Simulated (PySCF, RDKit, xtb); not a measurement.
Dimer: H2O (SMILES O) (first 3 atoms) with CH5N (SMILES CN); geometry from B3LYP-D3(BJ)/def2-TZVP, rigid monomers moved along the line of their centres of mass till H2···N5 is 1.73 Å.
(charge 0, multiplicity 1):
```xyz
10

O      0.036     0.487     0.461
H     -0.301     0.527     1.380
H     -0.521    -0.152     0.008
C      0.358    -0.363     3.633
N     -0.577     0.624     3.081
H      1.342    -0.203     3.192
H      0.031    -1.363     3.346
H      0.455    -0.333     4.724
H     -0.297     1.565     3.332
H     -1.511     0.485     3.447
```

Counterpoise-corrected where a basis set is named; no monomer relaxation. Rows marked so take none.

Rows in 3-21G, 6-31G* carry no dispersion term and start afresh at each structure (6-31G* with six Cartesian d functions).

Run with PySCF for 3-21G rows, 6-31G* rows; RDKit for the force fields; xtb for the GFN methods. Each number belongs to the level named beside it.

One of these levels gives -40.2 kJ/mol for the interaction energy. Which one is it?
(A) HF/3-21G (no counterpoise)
(B) HF/6-31G*
(C) MMFF94
(D) GFN1-xTB

A, HF/3-21G (no counterpoise). The others give -22.5 (MMFF94), -25.6 (GFN1-xTB), -13.9 (HF/6-31G*)
